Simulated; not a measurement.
# Beryllium, hcp: revPBE0 at the revPBE geometry

Aim: see what exact exchange does to the levels, and what it costs. Spin polarisation is left out. The cell comes from an earlier revPBE relaxation. Exact exchange is dear, so the k-mesh is coarse, and revPBE is run on the same mesh for comparison.

Method: DFT, plane waves (420 eV) with PBE-made PAW files, scalar-relativistic; functionals as named at each step.

### Step 1. The structure to begin with

Symmetry: P6_3/mmc, No. 194, hexagonal system. The conventional cell has a = 2.283 Å, b = 2.283 Å, c = 3.583 Å, α = 90.00°, β = 90.00°, γ = 120.00°. Be (site symmetry -6m2) is surrounded by 12 Be at 2.22 to 2.28 Å.

As a file:

```cif
data_structure
_symmetry_space_group_name_H-M 'P6_3/mmc'
_symmetry_Int_Tables_number 194
_cell_length_a 2.2827
_cell_length_b 2.2827
_cell_length_c 3.5829
_cell_angle_alpha 90.000
_cell_angle_beta 90.000
_cell_angle_gamma 120.000
_cell_volume 16.17
loop_
_atom_site_label
_atom_site_type_symbol
_atom_site_symmetry_multiplicity
_atom_site_Wyckoff_symbol
_atom_site_fract_x
_atom_site_fract_y
_atom_site_fract_z
_atom_site_occupancy
Be1 Be 2 c 0.33333 0.66667 0.25000 1
```

### Step 2. revPBE, coarse mesh

The run with revPBE.

input.yaml

```yaml
crystal:
  lattice:
    - [2.2826652389, 0.0, 0.0]
    - [-1.1413326195, 1.9768460852, 0.0]
    - [0.0, 0.0, 3.5829428829]
  atoms:
    - { symbol: Be, position: [0.3333333333, 0.6666666667, 0.25] }
    - { symbol: Be, position: [0.6666666667, 0.3333333333, 0.75] }
hamiltonian:
  xc: revpbe
  pseudopotentials:
    kind: paw
    paw:
      Be: "pseudopotentials/Be.paw"
basis:
  ecutwfc: 420
  fft_grid_basis: typed
kpoints:
  mp_grid: { grid: [8, 8, 5], shift: [0, 0, 0] }
magnetization:
  spin_polarized: false
scf:
  occupations: { method: fermi_dirac, width: 0.1 }
```

The log of the run:

```text
Warning: RAYON_NUM_THREADS=4 ignored (pool sized by the plan → 4); use --threads N
Engine: dft, x86_64-unknown-linux-gnu
Pseudopotentials: kind: paw
Pseudopotential: Be, paw, valence charge 2, recommended cutoff 420 eV (normal), <dir>
Functional definition: revPBE
  parameter kappa = 1.245
  parameter beta = 0.06672455060314922
  exchange = pbe_x(kappa = kappa, mu = beta*pi^2/3)
  correlation = pbe_c(beta = beta)
Crystal: 2 atoms, lattice volume = 16.168 Å³
Basis set: ecut = 420 eV, 311 PW (Γ)
Bands: 6, of which v1, the nominal top of the filled ones, is band 2 counted from 1 (1 counted from 0)
Symmetry: 24 space group operations
Space group: P63/mmc (ITA 194), of the structure as read, at distance tolerance 2.5e-5 Å
k-points: 30 of 320
Non-local potential: Be, projectors of the file, l = 0: 2, l = 1: 2, l = 2: 1
PAW form: soft (Blöchl's): semilocal exchange-correlation on the pseudo side does not see the compensation charge
PAW frozen core: Be, regenerated for the run's functional, and the local potential with it (the file was generated under x = pbe(κ = 0.804, μ = 0.2195149727645171), c = pbe(β = 0.06672455060314922))
PAW one-centre angular grid: Be, 110 points (default); XC on 64 Gauss nodes
Initial density: superposition of atomic densities (neutral atoms: chi_scale 0, normalization atom), corrected by the library's trained network
Initial wavefunctions: pseudopotential atomic-orbital guess
Functional: x = revpbe(κ = 1.245, μ = 0.2195149727645171), c = pbe(β = 0.06672455060314922)
SCF iter   1: F=—  HF=-186.871546 eV  |F-HF|=—  |Δ(HF+E_count)|=         —  Δρ=3.01e-3  dr2=1.07e-3  ethr=1.77e-3  ⟨swp⟩=5.4  Hψ=1551  notcnv=0
preconditioner: auto → none  [insulator: Δε(μ)=1.035 eV  Ē_g=12.756 eV  σ=0.100 eV  W_gap=0.72  n_scr=2 (ndim 8)  ℏωp=18.5 eV  f_vac=0.000  D(μ)=0.30/eV (n_scr^D=2)  ε∞_Penn≈3.1]
SCF iter   2: F=—  HF=-186.871559 eV  |F-HF|=—  |Δ(HF+E_count)|=   1.29e-5  Δρ=1.45e-3  dr2=2.49e-4  ethr=2.69e-5  ⟨swp⟩=1.0  Hψ=421  notcnv=0
SCF iter   3: F=—  HF=-186.871533 eV  |F-HF|=—  |Δ(HF+E_count)|=   2.56e-5  Δρ=2.43e-5  dr2=5.63e-8  ethr=6.23e-6  ⟨swp⟩=1.0  Hψ=180  notcnv=0
SCF iter   4: F=—  HF=-186.871533 eV  |F-HF|=—  |Δ(HF+E_count)|=   6.74e-7  Δρ=3.94e-6  dr2=1.41e-9  ethr=1.41e-9  ⟨swp⟩=2.1  Hψ=245  notcnv=0
iter 5 did not close the SCF: its close was put off for the readings that it lacked (scf_convergence_deferred on its scf_iter line)
SCF iter   5: F=-186.871533 eV  HF=-186.871533 eV  |F-HF|=2.33e-12  |Δ(HF+E_count)|=  4.52e-10  Δρ=2.01e-7  dr2=2.17e-12  ethr=3.53e-11  ⟨swp⟩=1.0  Hψ=180  notcnv=0
SCF iter   6: F=-186.871533 eV  HF=-186.871533 eV  |F-HF|=2.84e-14  |Δ(HF+E_count)|=  4.86e-12  Δρ=1.11e-8  dr2=8.11e-15  ethr=1.00e-12  ⟨swp⟩=1.0  Hψ=453  notcnv=0
SCF 1 converged in 6 iterations: F = -186.871533 eV  dr2 = 8.11e-15
SCF converged after 6 iterations
Free energy (F): -186.871533 eV
Harris-Foulkes:  -186.871533 eV  (|F-HF|=2.84e-14)
Internal energy: -186.861592 eV  (E = F + TS)
E sigma→0 (E₀):  -186.866563 eV
Entropy (-TS):   -0.009940 eV (-4.970 meV/atom)
Fermi energy:    8.622043 eV
--- Per-component energies (eV) ---
  E_band       = 12.023606
  E_kinetic    = 41.389249
  E_local      = 5.871948  (includes V_loc(G=0)·N_el)
  E_nonlocal   = 8.500989
  E_hartree    = 0.082687
  E_xc         = -39.425420
  E_vxc        = -41.337119  (∫ρ·V_xc dr)
  E_paw        = -120.399885  (= ΣΔE_a)
  E_vpaw       = -2.566833  (= ΣTr[D̂ρ^β])
  E_aug_tail   = -0.000001  (compensation charges beyond the density's cutoff)
  E_ewald      = -82.869314
  E_core_change = -0.011845  (= ΣΔE_core)
  E_smearing   = -0.009940  (= −TS)
  E_closure    = 0.000000  (closes the sum)
  Σ components = -186.871533   (vs F -186.871533, Δ=0.00e0)
```

Wall time 0.25 s (4 threads of an x86-64 CPU, shared host); peak memory 0.39 GiB.

### Step 3. revPBE0, coarse mesh

The run with revPBE0.

input.yaml: that of step 2 with these lines changed.

```diff
@@ -9,3 +9,3 @@
 hamiltonian:
-  xc: revpbe
+  xc: revpbe0
   pseudopotentials:
```

The log of the run:

```text
Warning: RAYON_NUM_THREADS=4 ignored (pool sized by the plan → 4); use --threads N
[... 3 set-up lines as earlier in the session ...]
Functional definition: revPBE0
  parameter a = 0.25
[... 2 set-up lines as earlier in the session ...]
  exchange = (1 - a)*pbe_x(kappa = kappa, mu = beta*pi^2/3) + a*exact_x
[... 1 set-up line as earlier in the session ...]
Crystal: 2 atoms, lattice volume = 16.168 Å³
Basis set: ecut = 420 eV, 311 PW (Γ)
Bands: 6, of which v1, the nominal top of the filled ones, is band 2 counted from 1 (1 counted from 0)
[... 2 set-up lines as earlier in the session ...]
k-points: 30 of 320
[... 6 set-up lines as earlier in the session ...]
Functional: x = revpbe(κ = 1.245, μ = 0.2195149727645171), c = pbe(β = 0.06672455060314922), warm-up for x = 0.75 revpbe(κ = 1.245, μ = 0.2195149727645171) + 0.25 exact, c = pbe(β = 0.06672455060314922)
SCF iter   1: F=—  HF=-186.866491 eV  |F-HF|=—  |Δ(HF+E_count)|=         —  Δρ=3.05e-3  dr2=1.11e-3  ethr=1.77e-3  ⟨swp⟩=6.4  Hψ=852  notcnv=0
preconditioner: auto → none  [insulator: Δε(μ)=1.035 eV  Ē_g=12.812 eV  σ=0.100 eV  W_gap=0.72  n_scr=2 (ndim 8)  ℏωp=18.5 eV  f_vac=0.000  D(μ)=0.30/eV (n_scr^D=2)]
SCF iter   2: F=—  HF=-186.866468 eV  |F-HF|=—  |Δ(HF+E_count)|=   2.28e-5  Δρ=1.48e-3  dr2=2.57e-4  ethr=2.77e-5  ⟨swp⟩=2.0  Hψ=256  notcnv=0  defer=1
iter 3 solved again at ethr=9.56e-10 eV; its pass at ethr=6.43e-6 eV (dr2=3.82e-8 eV) is discarded
SCF iter   3: F=—  HF=-186.866439 eV  |F-HF|=—  |Δ(HF+E_count)|=   2.91e-5  Δρ=2.34e-5  dr2=4.39e-8  ethr=9.56e-10  ⟨swp⟩=4.0  Hψ=625  notcnv=1  defer=1
SCF iter   4: F=-186.866439 eV  HF=-186.866439 eV  |F-HF|=4.29e-10  |Δ(HF+E_count)|=   1.53e-8  Δρ=2.82e-6  dr2=4.72e-10  ethr=9.56e-10  ⟨swp⟩=2.1  Hψ=260  notcnv=0  defer=4
SCF 1 converged in 4 iterations: F = -186.866439 eV  dr2 = 4.72e-10
Initial density: handed on by an earlier stage of this run
Initial wavefunctions: those handed on with the density
Functional: x = 0.75 revpbe(κ = 1.245, μ = 0.2195149727645171) + 0.25 exact, c = pbe(β = 0.06672455060314922)
Frozen-core exchange: fock
iter 1 solved again at ethr=9.05e-6 eV; its pass at ethr=1.00e-1 eV (dr2=3.62e-4 eV) is discarded
SCF iter   1: F=—  HF=-186.815574 eV  |F-HF|=—  |Δ(HF+E_count)|=         —  Δρ=1.82e-3  dr2=4.54e-4  ethr=9.05e-6  ⟨swp⟩=4.6  Hψ=954  notcnv=0
preconditioner: auto → none  [insulator: Δε(μ)=1.655 eV  Ē_g=15.083 eV  σ=0.100 eV  W_gap=0.72  n_scr=2 (ndim 8)  ℏωp=18.5 eV  f_vac=0.000  D(μ)=0.29/eV (n_scr^D=2)]
SCF iter   2: F=—  HF=-186.815954 eV  |F-HF|=—  |Δ(HF+E_count)|=   3.80e-4  Δρ=1.03e-3  dr2=1.41e-4  ethr=9.05e-6  ⟨swp⟩=2.1  Hψ=253  notcnv=0  defer=1
SCF iter   3: F=—  HF=-186.815959 eV  |F-HF|=—  |Δ(HF+E_count)|=   5.08e-6  Δρ=1.16e-4  dr2=2.12e-5  ethr=2.95e-6  ⟨swp⟩=2.0  Hψ=250  notcnv=0  defer=1
SCF iter   4: F=—  HF=-186.816001 eV  |F-HF|=—  |Δ(HF+E_count)|=   4.18e-5  Δρ=8.12e-5  dr2=2.16e-5  ethr=3.81e-8  ⟨swp⟩=3.2  Hψ=332  notcnv=0  defer=1
SCF iter   5: F=-186.816120 eV  HF=-186.816120 eV  |F-HF|=7.59e-7  |Δ(HF+E_count)|=   1.19e-4  Δρ=1.22e-4  dr2=2.98e-5  ethr=1.85e-8  ⟨swp⟩=2.9  Hψ=339  notcnv=0  defer=2
SCF iter   6: F=-186.816270 eV  HF=-186.816271 eV  |F-HF|=1.03e-6  |Δ(HF+E_count)|=   1.50e-4  Δρ=1.39e-4  dr2=2.81e-5  ethr=1.85e-8  ⟨swp⟩=3.0  Hψ=324  notcnv=0  defer=1
SCF iter   7: F=-186.816284 eV  HF=-186.816286 eV  |F-HF|=1.15e-6  |Δ(HF+E_count)|=   1.48e-5  Δρ=1.45e-4  dr2=2.66e-5  ethr=1.85e-8  ⟨swp⟩=2.0  Hψ=252  notcnv=0  defer=1
SCF iter   8: F=-186.816383 eV  HF=-186.816384 eV  |F-HF|=8.34e-7  |Δ(HF+E_count)|=   9.82e-5  Δρ=1.19e-4  dr2=1.05e-5  ethr=1.85e-8  ⟨swp⟩=2.9  Hψ=293  notcnv=0  defer=1
SCF iter   9: F=-186.816393 eV  HF=-186.816393 eV  |F-HF|=1.28e-7  |Δ(HF+E_count)|=   9.65e-6  Δρ=5.06e-5  dr2=5.30e-6  ethr=1.85e-8  ⟨swp⟩=3.0  Hψ=313  notcnv=0  defer=1
SCF iter  10: F=-186.816388 eV  HF=-186.816388 eV  |F-HF|=2.76e-7  |Δ(HF+E_count)|=   5.03e-6  Δρ=7.52e-5  dr2=8.46e-6  ethr=7.19e-9  ⟨swp⟩=3.2  Hψ=382  notcnv=0  defer=4  recentre
SCF iter  11: F=-186.816413 eV  HF=-186.816413 eV  |F-HF|=2.74e-10  |Δ(HF+E_count)|=   2.48e-5  Δρ=1.96e-6  dr2=6.98e-9  ethr=7.19e-9  ⟨swp⟩=3.0  Hψ=312  notcnv=0  defer=3
SCF 2 converged in 11 iterations: F = -186.816413 eV  dr2 = 6.98e-9
hybrid outer 1: dexx = +5.255e-3 eV, tail = 1.52e-6 eV
Frozen-core exchange: fock
SCF iter   1: F=—  HF=-186.816426 eV  |F-HF|=—  |Δ(HF+E_count)|=         —  Δρ=7.57e-6  dr2=4.74e-9  ethr=5.60e-8  ⟨swp⟩=4.9  Hψ=555  notcnv=0
preconditioner: auto → none  [insulator: Δε(μ)=0.382 eV  Ē_g=15.041 eV  σ=0.100 eV  W_gap=0.70  n_scr=2 (ndim 8)  ℏωp=18.5 eV  f_vac=0.000  D(μ)=0.15/eV (n_scr^D=0)]
SCF iter   2: F=-186.816426 eV  HF=-186.816426 eV  |F-HF|=3.08e-10  |Δ(HF+E_count)|=   1.03e-8  Δρ=3.95e-6  dr2=1.50e-9  ethr=5.70e-11  ⟨swp⟩=3.0  Hψ=314  notcnv=0  defer=8
SCF 3 converged in 2 iterations: F = -186.816426 eV  dr2 = 1.50e-9
hybrid outer 2: dexx = +1.652e-8 eV, tail = 1.09e-8 eV, Δε = 6.05e-4 eV (about 3.10e-4 eV left of the loop's levels)
at 2 of the mixer's solves, all of them in the SCFs whose states led to this one, it left a direction of its history that read negative out of its fit and stepped the other way along it
hybrid SCF converged: 2 outer / 13 inner (+4 warm-up), last move |dexx| = 1.65e-8 eV, tail = 1.09e-8 eV
Stability not checked: this state was not tested for a lower state beside it, because the functional holds exact exchange (a hybrid, or Hartree-Fock), whose exchange loop this test does not read (fock_operator; see scf.lower_state_search)
Free energy (F): -186.816426 eV
Frozen-core exchange: fock
Harris-Foulkes:  -186.816426 eV  (|F-HF|=3.08e-10)
Internal energy: -186.811032 eV  (E = F + TS)
E sigma→0 (E₀):  -186.813729 eV
Entropy (-TS):   -0.005393 eV (-2.697 meV/atom)
Fermi energy:    8.848871 eV
--- Per-component energies (eV) ---
  E_band       = 7.350904
  E_kinetic    = 41.323477
  E_local      = 6.132796  (includes V_loc(G=0)·N_el)
  E_nonlocal   = 8.268220
  E_hartree    = 0.093516
  E_xc         = -30.936140
  E_vxc        = -32.528564  (∫ρ·V_xc dr)
  E_exx        = -6.769669  (= α·E_x^exact, valence–valence)
  E_paw        = -122.028380  (= ΣΔE_a)
  E_vpaw       = -2.492751  (= ΣTr[D̂ρ^β])
  E_aug_tail   = -0.000001  (compensation charges beyond the density's cutoff)
  E_ewald      = -82.869314
  E_core_change = -0.025537  (= ΣΔE_core)
  E_smearing   = -0.005393  (= −TS)
  E_closure    = 0.000000  (closes the sum)
  Σ components = -186.816426   (vs F -186.816426, Δ=2.84e-14)
--- Band table (eV; the first three rows and the last of 30) ---
  k-point 0: bands = ["-5.3704", "2.5575", "9.6922", "25.4933"]
  k-point 1: bands = ["-4.9785", "0.7438", "12.3131", "25.8145"]
  k-point 2: bands = ["-3.7985", "-1.8422", "17.2506", "22.8589"]
  k-point 29: bands = ["5.1369", "5.5547", "9.1109", "10.4188"]
  guard bands above this table: 2 of the run's 6 bands. The solve was not asked for them (output.publish_guard_bands: true or output.eigenvalues: true publishes all)
```

Wall time 1.6 s (4 threads of an x86-64 CPU, shared host); peak memory 0.7 GiB.

### Step 4. The functionals compared

| functional | gap on the mesh | Fermi energy (eV) | SCF cycles | exchange loops | CPU time |
| --- | --- | --- | --- | --- | --- |
| revPBE | none (levels filled in part) | 8.622 | 6 | - | 0.28 s |
| revPBE0 | none (levels filled in part) | 8.849 | 17 | 2 | 3.6 s |

### Step 5. What came out

| quantity | value |
| --- | --- |
| revPBE: gap | none (levels filled in part) |
| revPBE0: gap | none (levels filled in part) |
| revPBE0: SCF cycles, exchange loops | 17, 2 |
| revPBE0: CPU time over that of revPBE | 13 |

In words: Neither revPBE nor revPBE0 shows a clean gap on this mesh. revPBE0 cost 13 times the CPU time of revPBE. revPBE0 needed 2 outer loops of the exchange operator. The total energies in the logs cannot be compared from one functional to another.
